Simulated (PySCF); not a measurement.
Lewis adducts of Al(Cl)3. Isolated molecules, 0 K electronic values unless said otherwise. One relaxed conformer stands for each flexible species; it need not be the lowest. Strings in code marks are SMILES.

The HOMO from two functionals at the same geometries (PBE0-D3(BJ)/def2-SVP), both in PySCF: PBE-D3(BJ)/def2-TZVP and TPSSh-D3(BJ)/def2-TZVP. 

```csv
species,TPSSh-D3(BJ)/def2-TZVP (eV)
free base H2O (`O`),-7.86
adduct with N(CH3)3 ([Al(Cl)3(N(CH3)3)]),-7.70
free base N(CH3)3,-5.36
adduct with O(CH3)2 ([Al(Cl)3(O(CH3)2)]),-7.79
free base O(CH3)2,-6.58
adduct with pyridine ([Al(Cl)3(pyridine)]),-7.50
free base pyridine (`c1ccncc1`),-6.56
adduct with CH3CN,-7.44
free base CH3CN (`CC#N`),-8.65
adduct with CH3OH,-7.83
```

**Question.** What does PBE-D3(BJ)/def2-TZVP give for each?

**Answer.** 
- free base H2O (`O`): -6.98
- adduct with N(CH3)3 ([Al(Cl)3(N(CH3)3)]): -7.04
- free base N(CH3)3: -4.74
- adduct with O(CH3)2 ([Al(Cl)3(O(CH3)2)]): -7.13
- free base O(CH3)2: -5.85
- adduct with pyridine ([Al(Cl)3(pyridine)]): -6.85
- free base pyridine (`c1ccncc1`): -5.83
- adduct with CH3CN: -6.78
- free base CH3CN (`CC#N`): -8.07
- adduct with CH3OH: -7.16
Over these rows, drawn at random from the members with no instability flagged (it was tested for open shells, ions and some series alone), PBE minus TPSSh-D3(BJ): mean +0.68 eV, from +0.59 eV to +0.88 eV.
